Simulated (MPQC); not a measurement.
**BNH2 (SMILES B[N]): levels of theory compared**

We compute a comparison of 5 runs (UHF/3-21G, UHF/6-31G**, UHF/def2-SVP, UHF/pcseg-2, UPBE0/def2-SVP) of BNH2. 

The calculation is run with MPQC 2.3.1.

**1. The molecule**

BNH2 has 4 atoms, charge 0, and is taken as a triplet. As SMILES, `B[N]`. The coordinates come from a GFN2-xTB relaxation.

Bond lengths: B1–N2 1.312 Å, B1–H3 1.184 Å, B1–H4 1.184 Å. Angles: N2–B1–H3 118.7°, N2–B1–H4 118.7°, H3–B1–H4 122.6°.

**2. Energy and gradient at UHF/3-21G (run 1)**

job.in reads:

```
% emacs should use -*- KeyVal -*- mode
molecule<Molecule>: (
   symmetry = c1
   unit = angstrom
   { atoms geometry } = {
      B  [ -0.035750       0.006580      -0.023930 ]
      N  [ 1.041780      -0.191660       0.697680 ]
      H  [ -1.056920      -0.473990       0.334600 ]
      H  [ 0.050890       0.659060      -1.008340 ]
   }
)
basis<GaussianBasisSet>: (
   name = "3-21G"
   molecule = $:molecule
   basisdir = "."
   puream = yes
)
mpqc: (
   checkpoint = no
   savestate = no
   restart = no
   do_energy = yes
   do_gradient = yes
   optimize = no
   mole<UHF>: (
      molecule = $:molecule
      basis = $:basis
      total_charge = 0
      multiplicity = 3
      memory = 1000000000
      print_evals = yes
      print_npa = yes
      maxiter = 120
      value_accuracy = 1e-08
      guess_wavefunction<UHF>: (
         molecule = $:molecule
         total_charge = 0
         multiplicity = 3
         memory = 1000000000
         value_accuracy = 1e-3
         basis<GaussianBasisSet>: (
            name = "STO-3G"
            molecule = $:molecule
         )
      )
   )
)
```

The basis set 3-21G is read from a file made from the Basis Set Exchange's data (not shown).

Run with:

```sh
$ mpqc job.in > job.out
```

Standard output:

```text
MPQC: Massively Parallel Quantum Chemistry
[...]
      USCF::init: total charge = 0
[...]
      iter     1 energy =  -78.6871912536 delta = 4.57376e-01
[...]
  <S^2>      = 2.075422
  total scf energy =  -79.7271241519
[...]
Value of the MolecularEnergy:  -79.7271241519
  Gradient of the MolecularEnergy:
      1    0.0756503782
      2   -0.0139199460
      3    0.0506664435
      4   -0.0756245501
      5    0.0139134792
      6   -0.0506448703
      7    0.0013684174
      8    0.0014151287
      9   -0.0016838862
     10   -0.0013942455
     11   -0.0014086619
     12    0.0016623131
[...]
      symmetry = c1
[...]
      nbasis = 22
[...]
    nalpha = 8
    nbeta = 6
[...]
```

Run time: 0.18 s. Hardware: 1 thread of Arm Neoverse V1, shared host.

**3. Energy and forces at UHF/6-31G(d,p) (spherical functions) (run 2)**

run.in reads:

```
% emacs should use -*- KeyVal -*- mode
molecule<Molecule>: (
  symmetry = c1
  unit = angstrom
  { atoms geometry } = {
    B  [ -0.035750       0.006580      -0.023930 ]
    N  [ 1.041780      -0.191660       0.697680 ]
    H  [ -1.056920      -0.473990       0.334600 ]
    H  [ 0.050890       0.659060      -1.008340 ]
  }
)
basis<GaussianBasisSet>: (
  name = "6-31G**"
  molecule = $:molecule
  basisdir = "."
  puream = yes
)
mpqc: (
  checkpoint = no
  savestate = no
  restart = no
  do_energy = yes
  do_gradient = yes
  optimize = no
  mole<UHF>: (
    molecule = $:molecule
    basis = $:basis
    total_charge = 0
    multiplicity = 3
    memory = 1000000000
    print_evals = yes
    print_npa = yes
    maxiter = 120
    value_accuracy = 1e-08
    guess_wavefunction<ExtendedHuckelWfn>: (
      molecule = $:molecule
      total_charge = 0
      multiplicity = 3
      basis<GaussianBasisSet>: (
        name = "STO-3G"
        molecule = $:molecule
      )
    )
  )
)
```

The basis set 6-31G** is read from a file made from the Basis Set Exchange's data (not shown).

Run with:

```sh
$ mpqc -o run.out run.in
```

Standard output:

```text
MPQC: Massively Parallel Quantum Chemistry
[...]
  USCF::init: total charge = 0
[...]
  iter     1 energy =  -61.8212316723 delta = 4.09934e-01
[...]
  <S^2>      = 2.057782
  total scf energy =  -80.1708199213
[...]
Value of the MolecularEnergy:  -80.1708199213
  Gradient of the MolecularEnergy:
      1    0.0619799298
      2   -0.0114027205
      3    0.0415133880
      4   -0.0603282496
      5    0.0110982985
      6   -0.0404019899
      7    0.0013368757
      8    0.0023633027
      9   -0.0031760430
     10   -0.0029885559
     11   -0.0020588807
     12    0.0020646448
[...]
      symmetry = c1
[...]
      nbasis = 38
[...]
    nalpha = 8
    nbeta = 6
[...]
```

It took 3.3 s on 1 thread of Arm Neoverse V1, shared host.

Runs 3 to 4 aren't shown in full; the table further down has their settings and results.

**4. Energy and gradient at UPBE0/def2-SVP (run 5)**

run.in reads:

```
molecule<Molecule>: (
    symmetry = c1
    unit = angstrom
    { atoms geometry } = {
        B  [ -0.035750 0.006580 -0.023930 ]
        N  [ 1.041780 -0.191660 0.697680 ]
        H  [ -1.056920 -0.473990 0.334600 ]
        H  [ 0.050890 0.659060 -1.008340 ]
    }
)
basis<GaussianBasisSet>: (
    name = "def2-SVP"
    molecule = $:molecule
    basisdir = "."
    puream = yes
)
mpqc: (
    checkpoint = no
    savestate = no
    restart = no
    do_energy = yes
    do_gradient = yes
    optimize = no
    mole<UKS>: (
        molecule = $:molecule
        basis = $:basis
        total_charge = 0
        multiplicity = 3
        memory = 1000000000
        print_evals = yes
        print_npa = yes
        maxiter = 120
        value_accuracy = 1e-08
        functional<SumDenFunctional>: (
            a0 = 0.25
            coefs = [ 0.75 1 ]
            funcs: [ <PBEXFunctional>: () <PBECFunctional>: () ]
        )
        integrator<RadialAngularIntegrator>: ( grid = xfine )
        guess_wavefunction<UHF>: (
            molecule = $:molecule
            total_charge = 0
            multiplicity = 3
            memory = 1000000000
            value_accuracy = 1e-3
            basis<GaussianBasisSet>: (
                name = "STO-3G"
                molecule = $:molecule
            )
        )
    )
)
```

The basis set def2-SVP is read from a file made from the Basis Set Exchange's data (not shown).

Run with:

```sh
$ mpqc run.in > run.out
```

Standard output:

```text
MPQC: Massively Parallel Quantum Chemistry
[...]
      USCF::init: total charge = 0
[...]
      iter     1 energy =  -78.6871912536 delta = 4.57376e-01
[...]
  Integrated electron density error = -0.000443961539
  iter     1 energy =  -80.3744855717 delta = 1.34126e-01
  Integrated electron density error = -0.000509065210
  iter     2 energy =  -80.4510174429 delta = 1.92339e-02
[...]
  Integrated electron density error = -0.000000316343
  iter   114 energy =  -80.4608180395 delta = 2.79025e-08
  Integrated electron density error = -0.000000316343
  iter   115 energy =  -80.4608180395 delta = 2.16094e-08
  Integrated electron density error = -0.000000316342
  iter   116 energy =  -80.4608180395 delta = 1.58793e-08
[...]
  <S^2>      = 2.021178
  total scf energy =  -80.4608180395
[...]
  Integrated electron density error = -0.000000319362
  Total Gradient:
[...]
Value of the MolecularEnergy:  -80.4608180395
  Gradient of the MolecularEnergy:
      1    0.0380091396
      2   -0.0069909703
      3    0.0254612494
      4   -0.0455199762
      5    0.0083718045
      6   -0.0304863950
      7    0.0121958874
      8    0.0079413721
      9   -0.0077178553
     10   -0.0046850508
     11   -0.0093222063
     12    0.0127430010
[...]
        symmetry = c1
[...]
        nbasis = 38
[...]
      nalpha = 8
      nbeta = 6
[...]
```

Wall time 2.2 min (1 thread of Arm Neoverse V1, shared host); peak memory 0.1 GiB.

**5. Overview of the runs**

```csv
run,level,starting guess,integration grid,energy (Eh),⟨S²⟩,largest force (eV/Å),wall time
1,UHF/3-21G,STO-3G,–,-79.727124,2.075,4.736,0.18 s
2,UHF/6-31G** (spherical functions),huckel STO-3G,–,-80.170820,2.058,3.881,3.3 s
3,UHF/def2-SVP,MINI (Huzinaga),–,-80.104980,2.061,3.827,2.5 s
4,UHF/pcseg-2,STO-3G,–,-80.195175,2.060,3.580,21 s
5,UPBE0/def2-SVP,STO-3G,xfine,-80.460818,2.021,2.850,2.2 min
```

**6. What came out**

```
                       quantity         value
            run 5: total energy  -80.46082 Eh
                    run 5: ⟨S²⟩         2.021
run 5: largest force on an atom    2.850 eV/Å
```

All runs together took 2.7 min, the longest 2.2 min.
